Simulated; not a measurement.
Reaction (substitution at a C–C bond): `C=C(C)C(=O)O` + CH₃OH → `C=C(C)OC` + `O=CO`

Computed with an electronic-structure code on PBE0-D4/def2-TZVP structures; ΔE is electronic, products minus reactants. CCSD(T)/CBS adds triple-zeta CCSD(T) − MP2 to the extrapolated MP2 energy (def2 sets, frozen cores). This one scheme is used for every species. One conformer a species, not always the lowest.

| species | CCSD(T)/CBS(def2) energy (Eh) |
| --- | --- |
| `C=C(C)C(=O)O` | -306.16610 |
| CH₃OH | -115.61712 |
| `C=C(C)OC` | -232.16858 |
| `O=CO` | -189.60296 |

Question: Work out ΔE.

Answer: ΔE = (-232.16858) + (-189.60296) − (-306.16610) − (-115.61712) = 0.01168 Eh = +30.7 kJ/mol.

Question: What do rigid-rotor, harmonic-oscillator terms from PBE0-D4/def2-TZVP frequencies (298.15 K, 1 bar) make of the CCSD(T)/CBS value? (Estimate.)

Answer: The calculation gave: ΔZPE = +0.4 kJ/mol, ΔH = +29.9 kJ/mol, ΔS = -4 J/(mol·K), ΔG = +31.1 kJ/mol.

Largest T1 diagnostic among the species: 0.016.

At CCSD(T), def2-SVP lies −6.0 kJ/mol from the extrapolated value and def2-TZVPP −3.3 kJ/mol. From PBE to PBE0 (25 % exact exchange), in def2-TZVPP and without D4, ΔE moves by +4.1 kJ/mol. Leaving LDA and LC-ωPBE aside and taking each functional with its dispersion term where it has one, the values, not all of them listed here, spread over 7.1 kJ/mol, from BLYP-D4 to PBE-QIDH. LDA lies −4.2 kJ/mol from PBE without D4.

Wall-clock times of runs on species here (5 to 13 atoms): BLYP-D4/def2-TZVPP single point (4 runs), 1.2 to 2.1 s each; PBE0-D4/def2-TZVP vibrational analysis (4 runs), 29 s to 2.7 min each. They ran on 2 to 4 threads of various AMD EPYC, Arm Neoverse and Intel Xeon processors (where recorded). Some hosts were shared, so the times are rough. The program was a development build.
